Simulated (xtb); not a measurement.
**doublet [BSiH5]+ at 3 levels**

Wanted: a comparison of 3 runs (GFN2-xTB, GFN0-xTB, GFN1-xTB) of doublet [BSiH5]+. 

Program for the calculation: xtb 6.7.1.

9 further runs of the same task are left out: 9 set aside as unsound or not needed.

**1. The system as given**

[BSiH5]+: 7 atoms, total charge +1, spin state doublet. As SMILES of the parent species, `[H]B([H])[SiH3]`. The coordinates come from a GFN2-xTB relaxation. That shape belongs to the parent species and isn't relaxed for this state.

Bond lengths: B1–Si4 1.956 Å, B1–H2 1.170 Å, B1–H3 1.170 Å, Si4–H5 1.472 Å, Si4–H6 1.472 Å, Si4–H7 1.474 Å. Angles: B1–Si4–H5 115.1°, B1–Si4–H6 115.2°, B1–Si4–H7 111.4°, H2–B1–Si4 121.7°, H3–B1–Si4 121.7°, H5–Si4–H6 104.4°, H5–Si4–H7 104.9°, H6–Si4–H7 104.9°, H2–B1–H3 116.6°.

**2. Energy and forces at GFN2-xTB (run 1)**

.CHRG reads:

```
1
```

.UHF reads:

```
1
```

coord reads:

```
$coord
      1.125407496260      1.962593963991      0.011262767703  b
      3.335631171622      2.035102755393      0.051778495815  h
      0.074115058608      3.906026105079     -0.090706853982  h
     -0.713711762749     -1.243383098220      0.034770960693  si
     -3.238518146077     -1.144626010947      1.196177739627  h
      0.567919392234     -3.333817034542      1.347507007687  h
     -1.150824312636     -2.181896680754     -2.550790117542  h
$end
```

On the command line:

```sh
xtb coord --gfn 2 --json --grad | tee xtb.out
```

The log of the run:

```text
* xtb version 6.7.1
[...]
          :  # basis functions                  19          :
[...]
          :  # electrons                        11          :
[...]
          :  Hamiltonian                  GFN2-xTB          :
[...]
          :  net charge                          1          :
          :  unpaired electrons                  1          :
[...]
   *** convergence criteria satisfied after 17 iterations ***
[...]
         ::                     SUMMARY                     ::
         :::::::::::::::::::::::::::::::::::::::::::::::::::::
         :: total energy              -4.968735730424 Eh    ::
         :: gradient norm              0.053879707610 Eh/a0 ::
         :: HOMO-LUMO gap              2.079434727070 eV    ::
         ::.................................................::
         :: SCC energy                -5.026683921155 Eh    ::
         :: -> isotropic ES            0.133303015069 Eh    ::
         :: -> anisotropic ES         -0.008135263683 Eh    ::
         :: -> anisotropic XC          0.000108795318 Eh    ::
         :: -> dispersion             -0.001639230963 Eh    ::
         :: repulsion energy           0.057948190731 Eh    ::
         :: add. restraining           0.000000000000 Eh    ::
         :: total charge               1.000000000000 e     ::
         :::::::::::::::::::::::::::::::::::::::::::::::::::::
[...]
         6        1.0121           -0.6342326             -17.2583 (HOMO)
         7                         -0.5578148             -15.1789 (LUMO)
[...]
     #   Z          covCN         q      C6AA      α(0)
     1   5 b        2.817     0.268    17.320     6.953
     2   1 h        0.939     0.047     2.354     2.399
     3   1 h        0.939     0.047     2.353     2.398
     4  14 si       3.686     0.516    96.862    18.854
     5   1 h        0.916     0.036     2.507     2.477
     6   1 h        0.916     0.035     2.514     2.480
     7   1 h        0.915     0.050     2.316     2.380
[...]
     #   Z sym  total        # sym  WBO       # sym  WBO       # sym  WBO
 ---------------------------------------------------------------------------
     1   5 b    2.749 --     3 h    0.985     2 h    0.985     4 si   0.619
     2   1 h    0.997 --     1 b    0.985
     3   1 h    0.997 --     1 b    0.985
     4  14 si   3.194 --     6 h    0.866     5 h    0.865     7 h    0.837
                             1 b    0.619
     5   1 h    0.988 --     4 si   0.865
     6   1 h    0.988 --     4 si   0.866
     7   1 h    0.993 --     4 si   0.837
 ---------------------------------------------------------------------------
[...]
molecular dipole:
                 x           y           z       tot (Debye)
 q only:       -0.060      -0.104      -0.019
   full:        0.065       0.114      -0.011       0.336
molecular quadrupole (traceless):
[...]
          | TOTAL ENERGY               -4.968735730424 Eh   |
          | GRADIENT NORM               0.053879707610 Eh/α |
          | HOMO-LUMO GAP               2.079434727070 eV   |
           -------------------------------------------------
[...]
```

Standard error:

```text
normal termination of xtb
```

It took 0.025 s on 1 thread of Intel Xeon Platinum 8488C (Sapphire Rapids), shared host.

**3. Energy and forces at GFN0-xTB (run 2)**

in.coord reads:

```
$coord angs
     0.5955400     1.0385600     0.0059600  B
     1.7651400     1.0769300     0.0274000  H
     0.0392200     2.0669800    -0.0480000  H
    -0.3776800    -0.6579700     0.0184000  Si
    -1.7137500    -0.6057100     0.6329900  H
     0.3005300    -1.7641800     0.7130700  H
    -0.6089900    -1.1546100    -1.3498200  H
$end
```

On the command line:

```sh
xtb --chrg 1 --uhf 1 --grad --gfn 0 -- in.coord > out.txt
```

The log of the run:

```text
* xtb version 6.7.1
[...]
          :  # basis functions                  24          :
[...]
          :  # electrons                        11          :
[...]
 Zeroth order Hamiltonian       ...        0 min,  0.000 sec ( 11.596%)
[...]
         ::                     SUMMARY                     ::
         :::::::::::::::::::::::::::::::::::::::::::::::::::::
         :: total energy              -4.155503827965 Eh    ::
         :: gradient norm              0.057946590227 Eh/a0 ::
         :: HOMO-LUMO gap              2.603043250433 eV    ::
         ::.................................................::
         :: H0 energy                 -5.564013478669 Eh    ::
         :: repulsion energy           0.072386117193 Eh    ::
         :: electrostat energy         1.336801082406 Eh    ::
         :: -> Gsolv                   0.000000000000 Eh    ::
         ::    -> Gsasa                0.000000000000 Eh    ::
         ::    -> Gshift               0.000000000000 Eh    ::
         :: dispersion energy         -0.000677548896 Eh    ::
         :: short-range corr.          0.000000000000 Eh    ::
         :: add. restraining           0.000000000000 Eh    ::
         :: total charge               1.000000000000 e     ::
         :::::::::::::::::::::::::::::::::::::::::::::::::::::
[...]
         6        1.0000           -0.3892225             -10.5913 (HOMO)
         7                         -0.2935624              -7.9882 (LUMO)
[...]
     #   Z          covCN         q      C6AA      α(0)
     1   5 B        2.817    -0.180    42.344    10.603
     2   1 H        0.939     0.237     0.928     1.506
     3   1 H        0.939     0.237     0.928     1.506
     4  14 Si       3.686     0.497   137.519    21.682
     5   1 H        0.916     0.069     2.098     2.265
     6   1 H        0.916     0.069     2.097     2.265
     7   1 H        0.915     0.070     2.089     2.260
[...]
     #   Z sym  total        # sym  WBO       # sym  WBO       # sym  WBO
 ---------------------------------------------------------------------------
     1   5 B    2.294 --     3 H    0.852     2 H    0.852     4 Si   0.550
     2   1 H    0.903 --     1 B    0.852
     3   1 H    0.903 --     1 B    0.852
     4  14 Si   3.334 --     5 H    0.893     6 H    0.893     7 H    0.892
                             1 B    0.550
     5   1 H    0.916 --     4 Si   0.893
     6   1 H    0.916 --     4 Si   0.893
     7   1 H    0.919 --     4 Si   0.892
 ---------------------------------------------------------------------------
[...]
          | TOTAL ENERGY               -4.155503827965 Eh   |
          | GRADIENT NORM               0.057946590227 Eh/α |
          | HOMO-LUMO GAP               2.603043250433 eV   |
           -------------------------------------------------
[...]
```

Standard error:

```text
normal termination of xtb
```

It took 0.025 s on 1 thread of Intel Xeon Platinum 8488C (Sapphire Rapids), shared host.

**4. Energy and forces at GFN1-xTB (run 3)**

start.xyz reads:

```xyz
7

B      0.59554000     1.03856000     0.00596000
H      1.76514000     1.07693000     0.02740000
H      0.03922000     2.06698000    -0.04800000
Si    -0.37768000    -0.65797000     0.01840000
H     -1.71375000    -0.60571000     0.63299000
H      0.30053000    -1.76418000     0.71307000
H     -0.60899000    -1.15461000    -1.34982000
```

On the command line:

```sh
xtb --chrg 1 --uhf 1 --json --grad --gfn1 -- start.xyz > xtb.out
```

The log of the run:

```text
* xtb version 6.7.1
[...]
[WARNING] Please study the warnings concerning your input carefully
-1- prog_main_parseArguments: The use of '--gfn1' is discouraged, please use '--gfn 1' next time
########################################################################
[...]
          :  # basis functions                  24          :
[...]
          :  # electrons                        11          :
[...]
          :  Hamiltonian                  GFN1-xTB          :
[...]
          :  net charge                          1          :
          :  unpaired electrons                  1          :
[...]
   *** convergence criteria satisfied after 15 iterations ***
[...]
         ::                     SUMMARY                     ::
         :::::::::::::::::::::::::::::::::::::::::::::::::::::
         :: total energy              -5.345925089313 Eh    ::
         :: gradient norm              0.060016240465 Eh/a0 ::
         :: HOMO-LUMO gap              2.025599281061 eV    ::
         ::.................................................::
         :: SCC energy                -5.410856232467 Eh    ::
         :: -> electrostatic           0.117431416560 Eh    ::
         :: repulsion energy           0.066337615351 Eh    ::
         :: dispersion energy         -0.001406472197 Eh    ::
         :: halogen bond corr.         0.000000000000 Eh    ::
         :: add. restraining           0.000000000000 Eh    ::
         :: total charge               1.000000000078 e     ::
         :::::::::::::::::::::::::::::::::::::::::::::::::::::
[...]
         6        1.0032           -0.6598863             -17.9564 (HOMO)
         7                         -0.5854469             -15.9308 (LUMO)
[...]
     #   Z sym  total        # sym  WBO       # sym  WBO       # sym  WBO
 ---------------------------------------------------------------------------
     1   5 B    2.663 --     3 H    0.896     2 H    0.896     4 Si   0.753
     2   1 H    0.993 --     1 B    0.896
     3   1 H    0.993 --     1 B    0.896
     4  14 Si   3.528 --     6 H    0.884     5 H    0.883     7 H    0.855
                             1 B    0.753
     5   1 H    0.987 --     4 Si   0.883
     6   1 H    0.987 --     4 Si   0.884
     7   1 H    0.988 --     4 Si   0.855
 ---------------------------------------------------------------------------
[...]
          | TOTAL ENERGY               -5.345925089313 Eh   |
          | GRADIENT NORM               0.060016240465 Eh/α |
          | HOMO-LUMO GAP               2.025599281061 eV   |
           -------------------------------------------------
[...]
```

Standard error:

```text
normal termination of xtb
```

It took 0.025 s on 1 thread of Intel Xeon Platinum 8488C (Sapphire Rapids), shared host.

**5. Overview of the runs**

```
run     level  energy (Eh)  HOMO energy (eV)  LUMO energy (eV)  dispersion energy (kJ/mol)  wall time
  1  GFN2-xTB    -4.968736            -17.26            -15.18                       -4.30    0.025 s
  2  GFN0-xTB    -4.155504            -10.59             -7.99                       -1.78    0.025 s
  3  GFN1-xTB    -5.345925            -17.96            -15.93                       -3.69    0.025 s
```

**6. Summary of results**

| quantity | value |
| --- | --- |
| run 3: total energy | -5.34593 Eh |
| run 3: HOMO energy (partly filled) | -17.96 eV |
| run 3: LUMO energy | -15.93 eV |
| run 3: dispersion energy | -3.69 kJ/mol |
| run 3: largest force on an atom | 2.414 eV/Å |

**Reading.** Force-field and semi-empirical energies have zeros of their own, so their totals don't compare. All runs together took 0.075 s, the longest 0.025 s.
